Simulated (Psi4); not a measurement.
**HF/cc-pCVTZ (density fitting, sweep point 4) run of C2HClF2 (SMILES FC(F)=CCl)**

What is the energy change on altering one bond length of C2HClF2 at HF/cc-pCVTZ (density fitting, sweep point 4)? The job is set up through a Python script.

The calculation is run with Psi4 1.11.

## Step 1: The system as given

C2HClF2 has 6 atoms, charge 0, and is taken as a singlet. As SMILES, `FC(F)=CCl`. The shape is that of a PBE0-D4/def2-TZVP optimisation.

Bond lengths: F1–C2 1.312 Å, C2–F3 1.305 Å, C2–C4 1.321 Å, C4–Cl5 1.706 Å, C4–H6 1.079 Å. Angles: F1–C2–F3 111.1°, F1–C2–C4 123.1°, F3–C2–C4 125.8°, C2–C4–Cl5 122.3°, C2–C4–H6 120.1°, Cl5–C4–H6 117.5°.

## Step 2: A single-point energy at HF/cc-pCVTZ (density fitting, sweep point 4)

run.py

```python
import psi4

psi4.set_memory(1600000000)
psi4.set_num_threads(1)
psi4.set_output_file('run.log', False)

mol = psi4.geometry("""
0 1
F      1.70266214    -1.53139626     2.53608805
C      0.50578520    -1.06240403     0.41643895
F      0.36379118    -3.08520467    -0.98781654
C     -0.41264060     1.18442364    -0.16355580
Cl    -1.96344434     1.75069897    -2.93304392
H     -0.19615357     2.74388233     1.13188926
units bohr
symmetry c1
""")

psi4.set_options({
    'basis': 'cc-pCVTZ',
    'reference': 'rhf',
    'puream': True,
    'scf_type': 'df',
})

E, wfn = psi4.energy("scf", molecule=mol, return_wfn=True)
print(f'total energy {E:.8f} hartree = {E * 27.211386:.5f} eV')
for k, v in sorted(psi4.core.scalar_variables().items()):
    print(f'{k:45s} {v:18.10f}')
```

Started as:

```console
$ python run.py
```

run.log:

```text
[...]
  Running in c1 symmetry.
[...]
  Nuclear repulsion =  213.574873855641869
[...]
  Multiplicity = 1
[...]
  Nalpha       = 24
  Nbeta        = 24
[...]
    Number of basis functions: 245
[...]
   @DF-RHF iter   1:  -734.71054800285367   -3.45937e-01   1.71788e-03 ADIIS/DIIS
[...]
   @DF-RHF iter   8:  -734.77839952201327   -1.44176e-07   4.65920e-07 DIIS
[...]
    Orbital Energies [Eh]
    ---------------------
    Doubly Occupied:
       1A   -104.857836     2A    -26.361455     3A    -26.360619
       4A    -11.442492     5A    -11.307758     6A    -10.582489
       7A     -8.049266     8A     -8.047596     9A     -8.047514
      10A     -1.724461    11A     -1.658744    12A     -1.182842
      13A     -1.041909    14A     -0.893122    15A     -0.822473
      16A     -0.782536    17A     -0.762927    18A     -0.706022
      19A     -0.685804    20A     -0.665659    21A     -0.600962
      22A     -0.528533    23A     -0.471479    24A     -0.378500
[...]
  @DF-RHF Final Energy:  -734.77839952201327
   => Energetics <=
    Nuclear Repulsion Energy =            213.5748738556418687
    One-Electron Energy =               -1440.7803028776763767
    Two-Electron Energy =                 492.4270295000211490
    Total Energy =                       -734.7783995220132738
[...]
 Multipole Moments:
 ------------------------------------------------------------------------------------
     Multipole            Electronic (a.u.)      Nuclear  (a.u.)        Total (a.u.)
 ------------------------------------------------------------------------------------
 L = 1.  Multiply by 2.5417464519 to convert [e a0] to [Debye]
 Dipole X            :          0.5350543           -0.4645792            0.0704751
 Dipole Y            :         -2.2788602            2.5935583            0.3146980
 Dipole Z            :         -0.2000843            0.5147756            0.3146913
 Magnitude           :                                                    0.4505909
[...]
```

The script printed:

```text
total energy -734.77839952 hartree = -19994.33865 eV
CURRENT ENERGY                                   -734.7783995220
CURRENT REFERENCE ENERGY                         -734.7783995220
DD SOLVATION ENERGY                                 0.0000000000
HF KINETIC ENERGY                                 734.5927208476
HF POTENTIAL ENERGY                             -1469.3711203697
HF TOTAL ENERGY                                  -734.7783995220
HF VIRIAL RATIO                                     2.0002527641
NUCLEAR REPULSION ENERGY                          213.5748738556
ONE-ELECTRON ENERGY                             -1440.7803028777
PCM POLARIZATION ENERGY                             0.0000000000
PE ENERGY                                           0.0000000000
SCF ITERATION ENERGY                             -734.7783995220
SCF ITERATIONS                                      8.0000000000
SCF TOTAL ENERGY                                 -734.7783995220
TWO-ELECTRON ENERGY                               492.4270295000
```

Wall time 5.4 s (1 thread of Intel Xeon at 2.70GHz, shared host); peak memory 0.48 GiB.

## Step 3: The distorted shape

calc.py

```python
import psi4

psi4.set_memory('1600 MB')
psi4.set_num_threads(1)
psi4.set_output_file('c2hclf2.out', False)

mol = psi4.geometry("""
0 1
F      2.94325978    -1.98439951     4.75159729
C      1.74638284    -1.51540728     2.63194819
F      1.60438882    -3.53820792     1.22769270
C      0.82795705     0.73142039     2.05195344
Cl    -1.96344434     1.75069897    -2.93304392
H      1.04444407     2.29087908     3.34739850
units bohr
symmetry c1
""")

psi4.set_options({
    'basis': 'cc-pCVTZ',
    'puream': True,
    'scf_type': 'df',
})

e = psi4.energy("scf")
print('E =', round(e, 9))
```

Started as:

```console
$ python calc.py
```

c2hclf2.out:

```text
[...]
  Running in c1 symmetry.
[...]
  Nuclear repulsion =  179.620000847732541
[...]
  Multiplicity = 1
[...]
  Nalpha       = 24
  Nbeta        = 24
[...]
    Number of basis functions: 245
[...]
   @DF-RHF iter   1:  -734.47222505162961   -8.89573e-01   1.94807e-03 DIIS/ADIIS
[...]
   @DF-RHF iter   9:  -734.58184852905254   -2.86354e-07   5.74355e-07 DIIS
[...]
    Orbital Energies [Eh]
    ---------------------
    Doubly Occupied:
       1A   -104.821455     2A    -26.415395     3A    -26.399481
       4A    -11.510938     5A    -11.400875     6A    -10.541518
       7A     -8.007518     8A     -8.006067     9A     -8.006061
      10A     -1.769070    11A     -1.701504    12A     -1.138422
      13A     -1.012513    14A     -0.940993    15A     -0.863598
      16A     -0.825104    17A     -0.798307    18A     -0.745893
      19A     -0.727737    20A     -0.703932    21A     -0.473493
      22A     -0.429057    23A     -0.428161    24A     -0.394311
[...]
  @DF-RHF Final Energy:  -734.58184852905254
   => Energetics <=
    Nuclear Repulsion Energy =            179.6200008477325412
    One-Electron Energy =               -1372.2802666198535917
    Two-Electron Energy =                 458.0784172430684293
    Total Energy =                       -734.5818485290525359
[...]
 Multipole Moments:
 ------------------------------------------------------------------------------------
     Multipole            Electronic (a.u.)      Nuclear  (a.u.)        Total (a.u.)
 ------------------------------------------------------------------------------------
 L = 1.  Multiply by 2.5417464519 to convert [e a0] to [Debye]
 Dipole X            :          1.2217382           -0.3005266            0.9212116
 Dipole Y            :         -2.7248655            2.5336546           -0.1912110
 Dipole Z            :          0.9179335            0.8077474            1.7256810
 Magnitude           :                                                    1.9654941
[...]
```

The script printed:

```text
E = -734.581848529
```

It took 5.4 s on 1 thread of Intel Xeon at 2.70GHz, shared host; peak memory 0.46 GiB.

## Step 4: Outcome

At HF/cc-pCVTZ (density fitting, sweep point 4):

| quantity | value |
| --- | --- |
| first shape: total energy | -734.77840 Eh |
| first shape: dipole moment | 1.15 D |
| first shape: HOMO energy | -10.30 eV |
| first shape: LUMO energy | 4.22 eV |
| first shape: HOMO–LUMO gap | 14.52 eV |
| distorted shape: total energy | -734.58185 Eh |
| distorted shape: dipole moment | 5.00 D |
| distorted shape: HOMO energy | -10.73 eV |
| distorted shape: LUMO energy | -2.82 eV |
| distorted shape: HOMO–LUMO gap | 7.91 eV |
| energy change with the C4–Cl5 bond stretched from 1.706 to 3.071 Å | 5.348 eV |

**Reading.** One bond (distorted shape) is far stretched, which a spin-restricted single reference describes badly; a broken-symmetry solution may lie lower. With the C4–Cl5 bond stretched from 1.706 to 3.071 Å the energy rises by 5.35 eV (123 kcal/mol). The first shape isn't relaxed at this level, so the change isn't measured from a minimum. A restricted reference can't describe the breaking bond well at this length.
